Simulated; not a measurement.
## 1T (CdI2-type) HfTe2

These are PBE-D4 (plane waves, PAW) values and carry that method's errors.

Run with plane-wave cutoff 520 eV, scalar-relativistic PAW data made under PBE.

Cell: relaxed at this level.

```json
{
 "volume_per_atom": "29.19 Å³/atom",
 "equilibrium_lattice_constant_a": "3.906 Å",
 "c axis length": "6.627 Å"
}
```

Note: the relaxation could not lower the start's symmetry, so the cell can be a saddle point above a distorted one; the bulk modulus comes from volumes at which shape and atoms were relaxed.

Spin–orbit coupling is not included.

The computed numbers hold no vibrational or temperature effects.

The program is an electronic-structure code.
